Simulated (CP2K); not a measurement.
**PM3 run of CH6Si (SiMeH3)**

What is the energy difference between two shapes of CH6Si (SiMeH3) at PM3? 

The calculation is run with CP2K 2026.2.

2 further runs of the same task are left out: 2 set aside as unsound or not needed.

## 1. The structure to begin with

The species is CH6Si (8 atoms), meant as a singlet with charge 0. SMILES: `[H][Si]([H])([H])C`. The coordinates come from a GFN2-xTB relaxation.

Bond lengths: Si1–C2 1.895 Å, C2–H3 1.086 Å, C2–H4 1.087 Å, C2–H5 1.087 Å, Si1–H6 1.465 Å, Si1–H7 1.465 Å, Si1–H8 1.465 Å. Some angles: Si1–C2–H3 111.3°, Si1–C2–H4 111.3°, Si1–C2–H5 111.3°, C2–Si1–H6 109.6°, C2–Si1–H7 109.6°, C2–Si1–H8 109.6°, H3–C2–H4 107.5°, H3–C2–H5 107.6°, H4–C2–H5 107.6°, H6–Si1–H7 109.4°.

## 2. A single-point energy at PM3

Contents of run.inp:

```
&FORCE_EVAL
  METHOD Quickstep
  &DFT
    CHARGE 0
    MULTIPLICITY 1
    &QS
      METHOD PM3
      EPS_DEFAULT 1.0E-10
      &SE
        &COULOMB
          CUTOFF [angstrom] 50
          RC_RANGE [angstrom] 0
        &END COULOMB
        &EXCHANGE
          CUTOFF [angstrom] 50
          RC_RANGE [angstrom] 0
        &END EXCHANGE
      &END SE
    &END QS
    &POISSON
      PERIODIC NONE
      POISSON_SOLVER ANALYTIC
    &END POISSON
    &SCF
      SCF_GUESS ATOMIC
      EPS_SCF 1.0E-06
      MAX_SCF 50
      &OT ON
        MINIMIZER DIIS
        PRECONDITIONER FULL_ALL
      &END OT
      &OUTER_SCF
        EPS_SCF 1.0E-06
        MAX_SCF 5
      &END OUTER_SCF
    &END SCF
    &PRINT
      &MOMENTS
        PERIODIC F
        REFERENCE COM
        MAX_MOMENT 1
      &END MOMENTS
      &MO_CUBES
        NLUMO 5
        NHOMO -1
        WRITE_CUBE F
      &END MO_CUBES
      &HIRSHFELD OFF
      &END HIRSHFELD
    &END PRINT
  &END DFT
  &SUBSYS
    &CELL
      ABC [angstrom] 10.4 10.4 10.8
      PERIODIC NONE
    &END CELL
    &COORD
      Si    -0.001940     0.003040    -0.911630
      C      0.002260    -0.003450     0.983790
      H     -1.007880     0.045000     1.380680
      H      0.551160     0.846440     1.380230
      H      0.466040    -0.905320     1.373720
      H      1.377200    -0.025270    -1.405730
      H     -0.667430     1.214970    -1.396360
      H     -0.719410    -1.175410    -1.404700
    &END COORD
    &TOPOLOGY
      &CENTER_COORDINATES
      &END CENTER_COORDINATES
    &END TOPOLOGY
  &END SUBSYS
&END FORCE_EVAL

&GLOBAL
  PROJECT_NAME run
  RUN_TYPE ENERGY
  PRINT_LEVEL MEDIUM
&END GLOBAL
```

Started as:

```console
OMP_NUM_THREADS=1 cp2k.psmp -i run.inp > run.out 2>&1
```

Standard output:

```text
CP2K| version string:                                       CP2K version 2026.2
[...]
 GLOBAL| Method name                                                        CP2K
[...]
 GLOBAL| Run type                                                         ENERGY
[...]
                             - Atoms:                                          8
[...]
                             - Spherical basis functions:                     14
[...]
 Number of electrons:                                                         14
[...]
     1 OT DIIS     0.15E+00    0.0     0.44427518        -7.7675258210 -7.77E+00
[...]
     4 OT DIIS     0.15E+00    0.0     0.00000067       -10.4104258890 -8.46E-10
  *** SCF run converged in     4 steps ***
  Core-core repulsion energy [eV]:                            472.21109711632965
  Core Hamiltonian energy [eV]:                              -393.01212605449052
  Two-electron integral energy [eV]:                         -724.96213207748292
  Electronic energy [eV]:                                    -755.49319209323198
  Total energy [eV]:                                         -283.28209497690227
  Atomic reference energy [eV]:                               283.12492135288238
  Heat of formation [kcal/mol]:                                -3.62451016179346
[...]
 SE_DIPOLE| Moment [Debye]         -0.00110258       0.00127848      -0.34222375
 SE_DIPOLE| Derivative [a.u.]       0.00000000       0.00000000       0.00000000
 *** WARNING in qs_scf_post_se.F:140 :: Printing of MO cube files not ***
 *** implemented for Semi-Empirical method.                           ***
 ENERGY| Total FORCE_EVAL ( QS ) energy [hartree]            -10.410425889040129
[...]
```

Wall time 0.52 s (1 thread of Arm Neoverse V2, shared host).

## 3. The distorted shape, same level

Contents of qs.inp:

```
&GLOBAL
    PROJECT qs
    RUN_TYPE ENERGY
    PRINT_LEVEL MEDIUM
&END

&FORCE_EVAL
    METHOD QUICKSTEP
    &DFT
        &QS
            METHOD PM3
            EPS_DEFAULT 1.0E-10
            &SE
                &COULOMB
                    CUTOFF [angstrom] 50
                    RC_RANGE [angstrom] 0
                &END
                &EXCHANGE
                    CUTOFF [angstrom] 50
                    RC_RANGE [angstrom] 0
                &END
            &END
        &END
        &POISSON
            PERIODIC NONE
            POISSON_SOLVER ANALYTIC
        &END
        &SCF
            SCF_GUESS ATOMIC
            EPS_SCF 1.0E-06
            MAX_SCF 50
            &OT
                MINIMIZER DIIS
                PRECONDITIONER FULL_ALL
            &END
            &OUTER_SCF
                EPS_SCF 1.0E-06
                MAX_SCF 5
            &END
        &END
        &PRINT
            &MOMENTS
                PERIODIC F
                REFERENCE COM
                MAX_MOMENT 1
            &END
            &MO_CUBES
                NLUMO 5
                NHOMO -1
                WRITE_CUBE F
            &END
            &HIRSHFELD OFF
            &END
        &END
    &END
    &SUBSYS
        &CELL
            ABC 10.4 10.4 11
            PERIODIC NONE
        &END
        &COORD
            Si     0.087342     0.198681    -1.004555
            C     -0.056027    -0.077426     1.059837
            H     -1.047232     0.092292     1.494125
            H      0.444563     0.842029     1.345094
            H      0.418778    -0.922158     1.293591
            H      1.343097    -0.007993    -1.377483
            H     -0.764004     1.264197    -1.475357
            H     -0.690710    -1.181260    -1.351405
        &END
        &TOPOLOGY
            &CENTER_COORDINATES
            &END
        &END
    &END
&END
```

Started as:

```console
OMP_NUM_THREADS=1 cp2k.psmp qs.inp > qs.out
```

Standard output:

```text
CP2K| version string:                                       CP2K version 2026.2
[...]
 GLOBAL| Method name                                                        CP2K
[...]
 GLOBAL| Run type                                                         ENERGY
[...]
                             - Atoms:                                          8
[...]
                             - Spherical basis functions:                     14
[...]
 Number of electrons:                                                         14
[...]
     1 OT DIIS     0.15E+00    0.0     0.43917841        -7.7360182059 -7.74E+00
[...]
     4 OT DIIS     0.15E+00    0.0     0.00000083       -10.3729633690 -6.65E-10
  *** SCF run converged in     4 steps ***
  Core-core repulsion energy [eV]:                            467.43383235965655
  Core Hamiltonian energy [eV]:                              -391.54651760201529
  Two-electron integral energy [eV]:                         -716.30000544204904
  Electronic energy [eV]:                                    -749.69652032303975
  Total energy [eV]:                                         -282.26268796338326
  Atomic reference energy [eV]:                               283.12492135288238
  Heat of formation [kcal/mol]:                                19.88357589617664
[...]
 SE_DIPOLE| Moment [Debye]         -0.18341065      -0.37630391      -0.06942430
 SE_DIPOLE| Derivative [a.u.]       0.00000000       0.00000000       0.00000000
 *** WARNING in qs_scf_post_se.F:140 :: Printing of MO cube files not ***
 *** implemented for Semi-Empirical method.                           ***
 ENERGY| Total FORCE_EVAL ( QS ) energy [hartree]            -10.372963368982612
[...]
```

Wall time 0.5 s (1 thread of Arm Neoverse V2, shared host).

## 4. Results

Level: PM3.

| quantity | value |
| --- | --- |
| first shape: total energy | -10.41043 Eh |
| first shape: dipole moment | 0.34 D |
| first shape: heat of formation | -3.6 kcal/mol |
| distorted shape: total energy | -10.37296 Eh |
| distorted shape: dipole moment | 0.42 D |
| distorted shape: heat of formation | 19.9 kcal/mol |
| energy change with the atoms displaced | 1.019 eV |

**Reading.** With the atoms displaced the energy rises by 1.02 eV (98 kJ/mol). The first shape isn't relaxed at this level, so the change isn't measured from a minimum.
